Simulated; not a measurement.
Loss of C2H2: C3H4F → CH2F + C2H2

Species: C3H4F `[H]/[C]=C/CF`, doublet; CH2F `[CH2]F`, doublet; C2H2 (acetylene) `C#C`, singlet. 

Shapes, held fixed at every level: PBE0-D4/def2-TZVP. Flexible molecules stand in one conformer, not always the lowest. Programs: an electronic-structure code. Electronic energies: no zero-point or thermal term.

```csv
level,kind,ΔE (kJ/mol),core time (sum over the molecules)
HF/def2-TZVPP,Hartree–Fock,+121.6,–
SPW92/def2-TZVPP,LDA,+174.7,6.8 s
B3LYP-D4/def2-TZVPP,global hybrid,+125.7,16 s
PBE0-D4/def2-TZVPP,global hybrid,+148.3,12 s
r2SCAN0-D4/def2-TZVPP,global hybrid,+146.4,20 s
wB97M-V/def2-TZVPP,range-separated hybrid,+127.6,47 s
B2PLYP/def2-TZVPP,double hybrid,+114.4,22 s
```

B2PLYP/def2-TZVPP gives ΔE = +114.4 kJ/mol; the levels span +114.4 to +174.7. The median of the levels is +127.6. No measured value is set beside it here. Spin contamination: C3H4F (⟨S²⟩ up to 0.93). Open shells run unrestricted unless RO is named. Core time is wall time times threads, on shared x86 and Arm servers, and rough.

Cost: 23 timed runs behind this (inputs of 4 to 8 atoms) took 0.2 to 19 s of wall time each (median 1.7 s), on 2 threads of AMD EPYC 7R13 (where recorded), plus one NVIDIA H100 GPU for one of the runs. Some hosts and some GPUs were shared, and the program was a development build.
